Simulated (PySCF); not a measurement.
# Complexes of chloride

Gas-phase complexes of chloride (charge -1), each in one structure from a short search with a few starts, optimised by PBE0-D3(BJ)/def2-SVPD or PBE0-D3(BJ)/def2-TZVPD; other ways of binding may lie lower. Energies in kcal/mol, wB97M-D3(BJ)/def2-TZVPD, counterpoise-corrected (PySCF): interaction is complex less parts frozen as they stand in it, binding adds what it costs to deform them. Contacts are written partner···chloride; electrostatic, Pauli and orbital are terms of the uncorrected same energy, whose rest is dispersion or correlation.

Frequency runs check only 4 of the 7 structures; these show no clear imaginary mode.

Order these partners of chloride by binding energy, strongest first: acetonitrile, borane, ammonia, bromine, fluoroform, beryllium hydride, fluorosilane.

beryllium hydride (-42.1), borane (-34.7), bromine (-28.2), fluorosilane (-20.2), fluoroform (-15.0), acetonitrile (-13.8), ammonia (-8.2).
| partner | contact | distance (Å) | binding | interaction | electrostatic | Pauli | orbital |
| --- | --- | --- | --- | --- | --- | --- | --- |
| beryllium hydride | Be···Cl | 1.99 | -42.1 | -58.5 | -65.3 | 57.3 | -49.7 |
| borane | B···Cl | 1.96 | -34.7 | -51.5 | -63.4 | 94.8 | -81.8 |
| bromine | Br···Cl | 2.42 | -28.2 | -38.4 | -68.0 | 104.8 | -74.6 |
| fluorosilane | Si···Cl | 2.46 | -20.2 | -33.2 | -60.1 | 73.1 | -45.0 |
| fluoroform | H···Cl | 2.19 | -15.0 | -15.8 | -21.7 | 16.1 | -9.5 |
| acetonitrile | H···Cl | 2.25 | -13.8 | -14.3 | -18.8 | 14.2 | -8.9 |
| ammonia | H···Cl | 2.32 | -8.2 | -8.5 | -11.7 | 9.5 | -5.8 |

Time and hardware: 11 timed runs behind this (inputs of 3 to 7 atoms) took 9.3 s to 6.9 min of wall time each (median 40 s), on one thread of AMD EPYC 7R43 or Arm Neoverse N1. The hosts were shared with other jobs.
